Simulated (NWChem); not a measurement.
**Cl2Mg (SMILES [Cl][Mg][Cl]) at BP86/6-31G(d) (spherical functions)**

Wanted: a structure relaxation of Cl2Mg. 

Program for the calculation: NWChem 7.3.0.

## (1) Starting point

The species is Cl2Mg (3 atoms), typed as a singlet with charge 0. As SMILES, `[Cl][Mg][Cl]`. Geometry: relaxed at PBE0-D4/def2-TZVP. The run starts from this shape.

Bond lengths: Cl1–Mg2 2.169 Å, Mg2–Cl3 2.169 Å. Angles: Cl1–Mg2–Cl3 180.0°.

## (2) A structure relaxation at BP86/6-31G(d) (spherical functions)

cl2mg.nw reads:

```
start cl2mg
title "Cl2Mg"
memory 2200 mb
geometry
 Cl    0.464200    2.042800    0.469200
 Mg   -0.005100   -0.021200   -0.004700
 Cl   -0.470100   -2.086400   -0.477600
end
basis spherical bse
 Cl library 6-31G*
 Mg library 6-31G*
end
dft
 xc becke88 perdew86
 mult 1
 grid fine
 convergence energy 1e-05
 maxiter 100
 mulliken
 noprint "final vectors analysis"
end
driver
 tight
 maxiter 40
end
task dft optimize
```

The run is started by

```console
$ nwchem cl2mg.nw > cl2mg.out
```

Log:

```text
Northwest Computational Chemistry Package (NWChem) 7.3.0
             --------------------------------------------------------

           Job information
           ---------------

    nwchem branch   = 7.3.0
    use scalapack   = T
    input           = cl2mg.nw
    prefix          = cl2mg.
    data base       = ./cl2mg.db
    status          = startup
    nproc           =        1

           Memory information
           ------------------

    heap     =     72089600 doubles =      550.0 Mbytes
    stack    =     72089597 doubles =      550.0 Mbytes
    global   =    144179200 doubles =     1100.0 Mbytes (distinct from heap & stack)
    total    =    288358397 doubles =     2200.0 Mbytes
    verify   = yes
    hardfail = no

           Directory information
           ---------------------

  0 permanent = .
  0 scratch   = .

                                NWChem Input Module
                                -------------------

                                       Cl2Mg
                                       -----

 Scaling coordinates for geometry "geometry" by  1.889725989
 (inverse scale =  0.529177249)

 D2H symmetry detected

[... 4 lines left out ...]
     1 autoz failed with cvr_scaling = 1.2 changing to 1.3
[... 1 line left out ...]
     2 autoz failed with cvr_scaling = 1.3 changing to 1.4
[... 1 line left out ...]
     3 autoz failed with cvr_scaling = 1.4 changing to 1.5
[... 1 line left out ...]
     4 autoz failed with cvr_scaling = 1.5 changing to 1.6
[... 1 line left out ...]
     5 autoz failed with cvr_scaling = 1.6 changing to 1.7
[... 2 lines left out ...]
 AUTOZ failed to generate good internal coordinates.
[... 216 lines left out ...]
          Convergence aids based upon iterative change in
[... 133 lines left out ...]
           Coulomb energy =      637.636259131741
[... 98 lines left out ...]
          Convergence aids based upon iterative change in
[... 111 lines left out ...]
          Convergence Information
[... 102 lines left out ...]
 Nuclear repulsion energy =      134.226206171802
[... 165 lines left out ...]
          Convergence Information
[... 104 lines left out ...]
 Nuclear repulsion energy =      132.781438920345
[... 143 lines left out ...]
@    1   -1120.66770226 -5.7D-04  0.00046  0.00022  0.02923  0.06201      7.5
[... 133 lines left out ...]
   convergence    iter        energy       DeltaE   RMS-Dens  Diis-err    time
[... 108 lines left out ...]
            Nuclear Dipole moment (a.u.)
[... 84 lines left out ...]
          Convergence aids based upon iterative change in
[... 113 lines left out ...]
          Convergence aids based upon iterative change in
[... 140 lines left out ...]
     step= 1.00 grad=-1.4D-08 hess=-6.4D-09 energy=  -1120.667704 mode=accept
[... 106 lines left out ...]
          Spatial weights used:  Erf1
[... 114 lines left out ...]
          Spatial weights used:  Erf1
[... 85 lines left out ...]
    Exchange-Corr. energy =      -73.188395397950
[... 146 lines left out ...]
          Convergence on density requested:  1.00D-05
[... 78 lines left out ...]
@    4   -1120.66770395 -2.7D-10  0.00000  0.00000  0.00000  0.00001     13.6
[... 5 lines left out ...]
 Output coordinates in angstroms (scale by  1.889725989 to convert to a.u.)

  No.       Tag          Charge          X              Y              Z
 ---- ---------------- ---------- -------------- -------------- --------------
    1 Cl                  17.0000     0.00000000    -2.20381882     0.00000000
    2 Mg                  12.0000     0.00000000     0.00000000     0.00000000
    3 Cl                  17.0000     0.00000000     2.20381882     0.00000000

      Atomic Mass
      -----------

      Cl                34.968850
      Mg                23.985040

 Effective nuclear repulsion energy (a.u.)     132.6653656229

            Nuclear Dipole moment (a.u.)
            ----------------------------
        X                 Y               Z
 ---------------- ---------------- ----------------
     0.0000000000     0.0000000000     0.0000000000

      Symmetry information
      --------------------

 Group name             D2h
 Group number             26
 Group order               8
 No. of unique centers     2

      Symmetry unique atoms

     1    2

 ==============================================================================
                                internuclear distances
 ------------------------------------------------------------------------------
       center one      |      center two      | atomic units |  angstroms
 ------------------------------------------------------------------------------
    2 Mg               |   1 Cl               |     4.16461  |     2.20382
    3 Cl               |   2 Mg               |     4.16461  |     2.20382
 ------------------------------------------------------------------------------
                         number of included internuclear distances:          2
 ==============================================================================

 ==============================================================================
                                 internuclear angles
 ------------------------------------------------------------------------------
        center 1       |       center 2       |       center 3       |  degrees
 ------------------------------------------------------------------------------
    1 Cl               |   2 Mg               |   3 Cl               |   180.00
 ------------------------------------------------------------------------------
                            number of included internuclear angles:          1
 ==============================================================================

 Task  times  cpu:       13.6s     wall:       13.6s
 Total times  cpu:       13.6s     wall:       13.6s
```

Wall time 14 s (1 thread of AMD EPYC 7B13 (Zen 3), shared host); peak memory 0.11 GiB.

Step by step:

```csv
step,energy from the first frame kept (eV),largest force (eV/Å)
0,0.0000,0.4594
1,-0.0155,0.0239
2,-0.0156,0.0015
3,-0.0156,0.0001
4,-0.0156,0.0000
```

After the run. Bond lengths: Cl1–Mg2 2.204 Å, Mg2–Cl3 2.204 Å. Angles: Cl1–Mg2–Cl3 180.0°.

## (3) Outcome

At BP86/6-31G* (spherical functions):

| quantity | value |
| --- | --- |
| total energy at the end | -1120.66770 Eh |
| dipole moment | 0.00 D |

In words: At the final geometry: Bond lengths: Cl1–Mg2 2.204 Å, Mg2–Cl3 2.204 Å. Angles: Cl1–Mg2–Cl3 180.0°. The optimisation took 5 steps and changed the energy by -0.016 eV. Mulliken charges run from -0.24 on Cl1 to +0.48 on Mg2.
